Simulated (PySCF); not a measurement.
C₃H₃N₃, SMILES c1cnncn1, point group Cs.

Force field and properties: PBE0/pcSseg-1 (PySCF, grid level 2). Vibrational terms come from second-order perturbation theory with semi-diagonal cubic constants, by steps of ±0.6 along the normal coordinates of each isotopologue. The parent has the commonest isotopes.

Equilibrium geometry (Å):

| atom | x | y | z |
| --- | --- | --- | --- |
| C1 | -0.8412 | -0.6444 | 0.1536 |
| C2 | -0.9636 | 0.7153 | -0.1227 |
| N3 | 0.1026 | 1.4802 | -0.3200 |
| N4 | 1.2985 | 0.9213 | -0.2486 |
| C5 | 1.3721 | -0.3785 | 0.0173 |
| N6 | 0.3512 | -1.2105 | 0.2267 |
| H7 | -1.7135 | -1.2783 | 0.3166 |
| H8 | -1.9293 | 1.2125 | -0.1898 |
| H9 | 2.3774 | -0.7936 | 0.0660 |

**Question.** Give the equilibrium and ground-state rotational constants (MHz) of parent; ¹⁵N at 4.

**Answer.** 
```tsv
species	Ae	Be	Ce	A0	B0	C0	Δ0 (u Å²)	harmonic ZPE (cm⁻¹)
parent	6642.9	6215.1	3210.9	6592.7	6180.4	3189.1	0.042	14208
¹⁵N at 4	6578.4	6138.1	3175.3	6529.7	6103.4	3153.8	0.042	14175
```

Δ0 = Ic − Ia − Ib from the ground-state constants.

**Question.** How is the parent's vibrational correction B0 − Be made up?

**Answer.** 
```csv
axis,harmonic,Coriolis,cubic,total (MHz)
a,7.34,-5.04,-52.5,-50.2
b,7.05,-3.49,-38.2,-34.7
c,0.963,-0.318,-22.5,-21.8
```

**Question.** And its quartic centrifugal distortion constants from the harmonic force field?

**Answer.** Asymmetric top, A reduction, IIIr representation: ΔJ = 1.55 kHz, ΔJK = -2.58 kHz, ΔK = 1.17 kHz, δJ = -0.00042 kHz, δK = -0.0724 kHz.

**Question.** Which nuclear quadrupole couplings χaa, χbb, χcc (MHz) does the parent show, at equilibrium and averaged?

**Answer.** 14N at 3: -6.5, 2.2, 4.3 and -6.4, 2.2, 4.2; 14N at 4: -2.8, -0.8, 3.5 and -2.7, -0.7, 3.4; 14N at 6: -5.0, 0.8, 4.2 and -4.9, 0.8, 4.1.

Time and hardware: the PySCF run behind this (9 atoms in its input) took 16 min on one thread of AMD EPYC 7R13, with a peak memory of 0.6 GiB. The host was shared, so the time is rough.
